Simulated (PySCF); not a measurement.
Gas-phase reaction: H3SiCCH + C4H10 (n-butane) → (CH3)2SiH2 + C4H6 (cyclic)

Energies from PySCF (xtb for GFN2), thermal terms from the rigid-rotor harmonic-oscillator model, ideal gas at 1 bar. † marks an energy on the PBE0/def2-TZVP geometry and frequencies; other levels use their own. CCSD(T) freezes the core. 6-31G* has spherical d functions here. All species are closed-shell singlets. B3LYP is the form with VWN-RPA correlation. CCSD(T) isn't extrapolated to the basis-set limit.

| level | ΔH°(298 K), kJ |
|---|---|
| B3LYP/6-31G* | -36 |
| B3LYP/def2-TZVP† | ? |
| BLYP/def2-TZVP† | ? |
| CCSD(T)/def2-SVP† | -22 |
| GFN2-xTB | ? |
| HF/6-31G* | -13 |
| M06-2X/def2-TZVP† | ? |
| PBE0/def2-SVP† | -69 |
| LDA/def2-TZVP† | -79 |

**Question.** Fill in the missing entries.

**Answer.** 
- B3LYP/def2-TZVP†, ΔH°(298 K), kJ: -31
- BLYP/def2-TZVP†, ΔH°(298 K), kJ: -24
- GFN2-xTB, ΔH°(298 K), kJ: -3
- M06-2X/def2-TZVP†, ΔH°(298 K), kJ: -38
